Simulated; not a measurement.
Reactions of `FC1C=CC1F`.

Calculated with an electronic-structure code (gas phase, PBE0-D4/def2-TZVP geometries, no zero-point term in ΔE). CBS: MP2 limit from def2 TZ/QZ plus the TZ coupled-cluster correction, frozen cores. This one scheme is used for every species, atoms too. Double bonds are as drawn, so ΔE can hold a change between cis and trans. Functionals use def2-TZVPP. Open shells (•) are unrestricted, without spin–orbit coupling. Spin–orbit coupling would lower the free atoms: a little for C, F. Each species was taken in one conformer, which may not be the lowest.

```csv
reaction,CCSD(T)/CBS(def2) (kJ/mol)
`F[C@@H]1C=C[C@H]1F` + H₂ → `FC1C=CC1` + H–F,?
`F[C@@H]1C=C[C@H]1F` → `C=CC=C(F)F`,?
`F[C@@H]1C=C[C@H]1F` → 4 C• + 2 F• + 4 H•,4266
`F[C@@H]1C=C[C@H]1F` → `CC#CC(F)F`,4
`F[C@@H]1C=C[C@H]1F` → `C=C/C(F)=C\F`,-16
`F[C@@H]1C=C[C@H]1F` → `FC1(F)C=CC1`,-31
`F[C@@H]1C=C[C@H]1F` → `C=C(F)/C=C/F`,-37
```

Fill in the missing values. (Best estimate.)

The program gave: `F[C@@H]1C=C[C@H]1F` + H₂ → `FC1C=CC1` + H–F: -92.8 kJ/mol; `F[C@@H]1C=C[C@H]1F` → `C=CC=C(F)F`: -43.7 kJ/mol.

Largest T1 diagnostic: 0.012, for `C=C(F)/C=C/F`.

Wall-clock times of runs on species here (2 to 10 atoms): PBE0-D4/def2-TZVPP single point (9 runs), 0.05 to 3.7 s each; CCSD(T)/def2-TZVPP single point (9 runs), 0.1 s to 3 min each. They ran on 2 to 4 threads of various AMD EPYC, Arm Neoverse and Intel Xeon processors (where recorded). Some hosts were shared, so the times are rough. The program was a development build.
